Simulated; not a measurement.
A nudged elastic band was laid between two geometries of CH5OPS (9 atoms, charge 0, multiplicity 1).

The calculation used RKS PBE0/def2-SVP.

```json
{"movable images": "9", "climbing image": "yes", "spring": "5.0 eV/Å²", "optimiser": "quadratic models (default)", "start path": "IDPP", "force threshold": "0.05 eV/Å", "iteration limit": "60", "end points": "relaxed"}
```

Image 0:

```xyz
9
Properties=species:S:1:pos:R:3
O -0.354 0.487 -1.498
C 0.632 0.745 -0.573
S 1.370 -0.733 0.249
P -0.234 -1.518 1.381
H -1.145 0.193 -1.032
H 0.309 1.433 0.231
H 1.484 1.199 -1.101
H -1.247 -1.551 0.367
H -0.727 -0.302 1.960
```

Image 10:

```xyz
9
Properties=species:S:1:pos:R:3
O -0.604 0.352 -1.322
C 0.507 0.701 -0.578
S 1.273 -0.680 0.360
P -0.303 -1.337 1.624
H -0.343 -0.337 -1.946
H 0.199 1.485 0.130
H 1.344 1.091 -1.189
H -1.356 -1.235 0.664
H -0.628 -0.085 2.240
```

What changes between the two ends?

No bond is made or broken. The dihedral H5–O1–C2–S3 goes from 71 to -59°.

What energy profile does the band end with?

It converged. The highest image is number 5 of 0 to 10, 0.074 eV above the first end and 0.160 eV above the last; the last end lies 0.086 eV below the first. A vibrational analysis at the climbing image gives one clearly imaginary mode, 411i cm⁻¹: a first-order saddle point.

| image | path coordinate (Å) | energy (eV) | dihedral H5–O1–C2–S3 (°) |
| --- | --- | --- | --- |
| 0 | 0.00 | 0.000 | 71 |
| 1 | 0.20 | 0.002 | 69 |
| 2 | 0.40 | 0.007 | 64 |
| 3 | 0.61 | 0.024 | 51 |
| 4 | 0.81 | 0.055 | 34 |
| 5 | 1.01 | 0.074 | 14 |
| 6 | 1.19 | 0.052 | -4 |
| 7 | 1.37 | -0.002 | -22 |
| 8 | 1.56 | -0.055 | -39 |
| 9 | 1.74 | -0.081 | -53 |
| 10 | 1.92 | -0.086 | -59 |

What is the geometry of the highest image?


```xyz
9
Properties=species:S:1:pos:R:3
O -0.422 0.551 -1.523
C 0.596 0.736 -0.599
S 1.234 -0.791 0.175
P -0.312 -1.383 1.508
H -0.765 -0.344 -1.431
H 0.290 1.418 0.216
H 1.481 1.173 -1.093
H -1.434 -1.295 0.622
H -0.579 -0.111 2.108
```

What are the harmonic wavenumbers there?

411i, 93, 192, 229, 395, 478, 683, 796, 810, 947, 1114, 1128, 1224, 1263, 1364, 1485, 2369, 2389, 3033, 3094, 3880 cm⁻¹.

Time of the run: 100 s on 1 thread of AMD EPYC 9R45 96-Core Processor (Zen 5), with other jobs on the host, peak memory 0.21 GiB.
